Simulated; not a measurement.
The input, for the program:

```yaml
crystal:
  periodic: [false, false, false]
  atoms:
    - {symbol: Cl, position_ang: [0.000000, -0.369686, 1.635032]}
    - {symbol: Si, position_ang: [0.000000, 0.849888, -0.046560]}
    - {symbol: Si, position_ang: [0.000000, -0.383225, -2.017380]}
basis:
  gaussian: {orbitals: STO-3G}
total_charge: 1
magnetization: {spin_polarized: false, initial_magnetization: 2}
correlation: {active_space: {ras: {orbitals: [6, 2, 4], electrons: 14, max_holes: 4, max_particles: 4}, fixed_orbitals: true}}
```

```sh
$ dft run in.yaml --threads 1 --pin off --events-out ev --progress --plain --max-ram 2393MiB
```

Output:

```
283 factors; integrals over basis functions are off by at most 4.1e-5 eV
mean field evaluation 1: about -27903.4977 eV, gradient 1.6e1 eV
mean field evaluation 2: about -27903.5197 eV, gradient 1.6e1 eV
mean field evaluation 4: about -27906.5092 eV, gradient 2.3e0 eV
mean field evaluation 8: about -27906.8170 eV, gradient 7.4e-2 eV
mean field evaluation 16: about -27906.2779 eV, gradient 1.5e0 eV
mean field evaluation 32: about -27906.7645 eV, gradient 7.0e-1 eV
mean field evaluation 64: about -27906.3470 eV, gradient 8.4e-1 eV
mean field -27906.81632003 eV, -1025.5565838416 hartree, gradient 9.6e-6 eV, S^2 2.000000; 9 other end points of the search recorded, 0 dependent functions left out
reference -27906.81632003 eV, -1025.5565838416 hartree; 23, 21 occupied and 4, 6 virtual orbitals, 283 factors
state -27909.26931516 eV, -1025.6467297498 hartree
Total energy: -27909.26931516 eV, -1025.6467297498 hartree
```

Ran on 1 thread of Intel Xeon 6975P-C, shared host: 1.3 s wall, 0.1 GiB peak host memory.
